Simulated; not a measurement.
Species: silicon atom, Si, charge 0, multiplicity 3.

Basis-set convergence of Hartree-Fock and CCSD(T) correlation energies (hartree) with the program. Cores are frozen in the correlated levels unless marked. Open shells are spin-unrestricted. No spin-orbit coupling. Non-relativistic.

```json
[
 {"basis": "def2-SVP", "functions": "18", "E(HF)": "-288.75313", "E(corr, CCSD(T))": "-0.06243"},
 {"basis": "def2-TZVPP", "functions": "42", "E(HF)": "-288.85084", "E(corr, CCSD(T))": "-0.07686"},
 {"basis": "def2-QZVPP", "functions": "70", "E(HF)": "-288.85873", "E(corr, CCSD(T))": "-0.07966"}
]
```

Extrapolating the two largest sets (X = 3 and 4) as X^-3: E(corr) = (64·(-0.07966) - 27·(-0.07686))/37 = -0.0817 Eh, an estimate of the basis-set limit. The largest set recovers 97.5 % of it, the smallest 76.4 %.
